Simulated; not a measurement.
Debugging an active-space calculation of BH₄O (charge -1), SMILES [BH3-]O (unnamed code through its Python package).

`bh4o.xyz`
```text
6

B    -0.36820    0.00130   -0.01550
O     0.98090   -0.44550   -0.40050
H    -0.48860    1.16760   -0.23450
H    -1.17710   -0.59840   -0.65170
H    -0.55150   -0.21020    1.14400
H     1.60450    0.08510    0.15830
```

The script, `bh4o_cas.py`:
```python
"""Active-space calculation on BH4O(-)."""

import dft as az

BASIS_SET = "6-31G*"
CHARGE = 0.5

geometry = az.Crystal.molecule_from_extxyz("bh4o.xyz")

setup = (
    geometry.calculation()
    .basis(gaussian=BASIS_SET)
    .charge(CHARGE)
    .correlation(active_electrons=4, active_orbitals=4)
)
for method in [None, "sc_nevpt2"]:
    r = (setup if method is None else setup.correlation(method)).run(threads=1).report
    space = r["configurations"]
    state = space["states"][0]
    print(method or "casscf", f"total {r['free_energy_ev'] / 27.211386246:.6f} Ha, active-space state {state['energy']['hartree']:.6f} Ha, mean field {r['reference_energy_ev'] / 27.211386246:.6f} Ha")
    print("  determinants", state["n_determinants"], " natural occupations", [round(n, 3) for n in space["natural_occupations"]])
```

Running `python bh4o_cas.py` prints:
```text
Traceback (most recent call last):
  File "bh4o_cas.py", line 17, in <module>
    r = (setup if method is None else setup.correlation(method)).run(threads=1).report
        ~~~~~~~~~~~~~~~~~~~~~~~~~~~~~~~~~~~~~~~~~~~~~~~~~~~~~~~~~~~~^^^^^^^^^^^
  ...
dft.RefusalError: invalid value for `total_charge`: a molecule in open space takes a whole number
```
(Library frames cut from the traceback.)

Find the fault and give the corrected script.

The fault: a molecule's charge must be whole. Mended:

The script, `bh4o_cas.py`:
```python
"""Active-space calculation on BH4O(-)."""

import dft as az

BASIS_SET = "6-31G*"
CHARGE = -1

geometry = az.Crystal.molecule_from_extxyz("bh4o.xyz")

setup = (
    geometry.calculation()
    .basis(gaussian=BASIS_SET)
    .charge(CHARGE)
    .correlation(active_electrons=4, active_orbitals=4)
)
for method in [None, "sc_nevpt2"]:
    r = (setup if method is None else setup.correlation(method)).run(threads=1).report
    space = r["configurations"]
    state = space["states"][0]
    print(method or "casscf", f"total {r['free_energy_ev'] / 27.211386246:.6f} Ha, active-space state {state['energy']['hartree']:.6f} Ha, mean field {r['reference_energy_ev'] / 27.211386246:.6f} Ha")
    print("  determinants", state["n_determinants"], " natural occupations", [round(n, 3) for n in space["natural_occupations"]])
```

After the fix:

Running `python bh4o_cas.py` prints:
```text
casscf total -101.902548 Ha, active-space state -101.902548 Ha, mean field -101.852176 Ha
  determinants 36  natural occupations [1.983, 1.973, 0.027, 0.017]
sc_nevpt2 total -102.124782 Ha, active-space state -101.902547 Ha, mean field -101.852176 Ha
  determinants 36  natural occupations [1.983, 1.973, 0.027, 0.017]
```

Reading the output:
- Total energies depend on the basis set; only differences at equal settings carry meaning.
- The geometry is a force-field or estimated start, not a minimum of this method, and the basis set is short of its limit. The active space starts as a window about the frontier orbitals and is then optimised, not chosen by chemistry.
- Anions want diffuse functions, which this basis lacks.
- The whole script took 2.3 s on 1 thread of Arm Neoverse N1, on a shared host, peak memory 0.14 GiB.
